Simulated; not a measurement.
C4H7NO can be A, `CCN=C=CO`, or B, `C=C(C=N)OC`.

Isolated molecules relaxed with PBE0-D4/def2-TZVP; ΔE leaves out vibrations. CCSD(T)/CBS is the MP2 limit (def2-TZVPP, def2-QZVPP) plus CCSD(T) − MP2 in def2-TZVPP, frozen cores. DFT in def2-TZVPP. B3LYP here is the variant with VWN-RPA as its local correlation; programs differ in this. Each species was taken in one conformer, which may not be the lowest.

A:

```xyz
13

C     1.105    0.851   -1.615
C    -0.187    0.152   -1.247
N    -0.662    0.624    0.050
C    -0.841   -0.151    0.979
C    -1.079   -0.876    2.045
O    -0.174   -1.185    3.030
H     1.903    0.592   -0.915
H     1.423    0.557   -2.618
H     0.974    1.935   -1.595
H    -0.062   -0.938   -1.253
H    -0.963    0.407   -1.974
H    -2.055   -1.314    2.204
H     0.618   -0.655    2.910
```

B:

```xyz
13

C     1.496   -0.535   -0.938
C     0.283   -0.120   -0.583
C    -0.934   -0.881   -0.914
N    -2.124   -0.493   -0.729
O     0.087    1.069    0.059
C     0.031    0.957    1.472
H     2.379    0.049   -0.713
H     1.615   -1.464   -1.481
H    -0.766   -1.860   -1.369
H    -2.114    0.445   -0.319
H    -0.212    1.947    1.856
H     0.998    0.637    1.873
H    -0.739    0.246    1.787
```

Question: Which isomer does CCSD(T)/CBS put lower? Give the gap. (Best estimate.)

Answer: the program gave: B, by 9.9 kcal/mol.

Question: Give E(B) − E(A) in kcal/mol with B2PLYP, B3LYP-D4, CCSD/def2-TZVPP, CCSD(T)/def2-TZVPP, HF/def2-TZVPP, r2SCAN-D4, B3LYP. (Best estimate.)

Answer: Computed: B2PLYP -7.9, B3LYP-D4 -8.2, CCSD/def2-TZVPP -10.3, CCSD(T)/def2-TZVPP -10.3, HF/def2-TZVPP -11.8, r2SCAN-D4 -7.3, B3LYP -6.8. None reverses the order clearly.

Largest T1 diagnostic: 0.013.

In def2-TZVPP, CCSD(T) changes the Hartree–Fock value by +1.5 kcal/mol (the triples alone add −0.0 kcal/mol) and MP2 changes it by +2.9 kcal/mol. From PBE to PBE0 (25 % exact exchange), in def2-TZVPP and without D4, E(B) − E(A) moves by −1.6 kcal/mol.

Wall times of runs on species here (13 atoms): PBE0-D4/def2-TZVPP single point (2 runs), 3.2 to 3.3 s each; r2SCAN-D4/def2-TZVPP single point (2 runs), 4.9 to 6 s each; B3LYP-D4/def2-TZVPP single point (2 runs), 5 to 6 s each; PBE0-D4/def2-TZVP relaxation (2 runs), 50 to 57 s each; PBE0-D4/def2-TZVP vibrational analysis, 3.8 min; CCSD(T)/def2-TZVPP single point (2 runs), 5.1 to 6.1 min each. They ran on 4 threads of Arm Neoverse V1. The hosts were shared with other jobs. The program was a development build.
